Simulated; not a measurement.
Input for the program: R-CCSD(T)/cc-pVDZ on CH2O2 (SMILES O=CO), a point of a torsion scan.

Input:
```yaml
crystal:
  periodic: [false, false, false]
  atoms:
    - {symbol: O, position_ang: [-1.36577265, -0.38256100, -0.71833231]}
    - {symbol: C, position_ang: [-0.45149729, -0.10706013, -0.01480213]}
    - {symbol: O, position_ang: [0.81504440, -0.47290522, -0.25807458]}
    - {symbol: H, position_ang: [-0.56035452, 0.51559638, 0.89969048]}
    - {symbol: H, position_ang: [1.46021062, 0.21126109, -0.04566278]}
basis:
  gaussian:
    orbitals: cc-pVDZ
magnetization: {spin_polarized: false}
correlation: {method: ccsd_t, electrons: outside_noble_gas}
scf: {lower_state_search: off}
```

It printed:

```
WARN dft: RAYON_NUM_THREADS=2 ignored (pool sized by the plan → 2); use --threads N
Functional definition: HF
these checks for a lower state are left out or cut short: stability, starts, cluster_reference, orbital_swaps, neighbouring_geometries, increment
integrals: 0.02 GiB planned
473 factors; integrals over basis functions are off by at most 1.1e-3 eV
mean field: 0.08 GiB planned
mean field evaluation 1: about -5133.5908 eV, gradient 3.9e1 eV
mean field evaluation 2: about -5133.5941 eV, gradient 3.9e1 eV
mean field evaluation 4: about -5136.6011 eV, gradient 3.2e0 eV
mean field evaluation 8: about -5136.6457 eV, gradient 2.1e-1 eV
mean field -5136.64603762 eV, -188.7682601388 hartree, gradient 2.1e-6 eV, S^2 0.000000; 0 other end points of the search recorded, 0 dependent functions left out
3 core orbitals not correlated
reference -5136.64603762 eV, -188.7682601388 hartree; 9, 9 occupied and 40, 40 virtual orbitals, 473 factors
second order -13.52589840 eV of doubles, -0.00000000 eV of singles
coupled cluster: 0.09 GiB planned
cycle   1  -13.43567001 eV  change    9.0e-2 eV  update   9.4e-2
cycle   2  -13.79537884 eV  change   -3.6e-1 eV  update   2.8e-2
cycle   3  -13.89962799 eV  change   -1.0e-1 eV  update   1.6e-2
cycle   4  -13.88986979 eV  change    9.8e-3 eV  update   3.6e-3
cycle   5  -13.88841547 eV  change    1.5e-3 eV  update   1.6e-3
cycle   6  -13.88900932 eV  change   -5.9e-4 eV  update   5.4e-4
cycle   7  -13.88875610 eV  change    2.5e-4 eV  update   2.5e-4
cycle   8  -13.88864974 eV  change    1.1e-4 eV  update   1.0e-4
cycle   9  -13.88869766 eV  change   -4.8e-5 eV  update   4.6e-5
cycle  10  -13.88870291 eV  change   -5.2e-6 eV  update   2.0e-5
perturbative correction -0.39970454 eV, -0.0146888708 hartree
Total energy: -5150.93444507 eV, -189.2933494276 hartree
Checks for a lower state left out: stability, starts, cluster_reference, orbital_swaps, neighbouring_geometries, increment
```

The calculation finished and met its thresholds.

Cost: very roughly 1.0 core-seconds.
